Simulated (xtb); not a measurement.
Here is a job for xtb.
```
$ xtb mol.xyz --gfn 1 --chrg 1 --uhf 1 --json

# file mol.xyz
8

C     -0.00315599     0.15499744     0.00211695
O      0.17039265     1.34242476     0.01690963
O     -1.22753391    -0.39207402     0.00355055
H     -1.90744240     0.29943580     0.01779441
C      1.07040744    -0.89412184    -0.01979608
H      2.04770176    -0.42261924    -0.02046975
H      0.96302272    -1.53432562     0.85236222
H      0.95033928    -1.51055050    -0.90729357
```

Task: Estimate the partial charges in atom order that GFN1-xTB (xtb 6.7.1) returns for this input.

Result: C1 0.67, O2 -0.22, O3 -0.41, H4 0.47, C5 0.01, H6 0.14, H7 0.17, H8 0.17

Task: What total energy does GFN1-xTB give?

Result: -15.1708 Eh
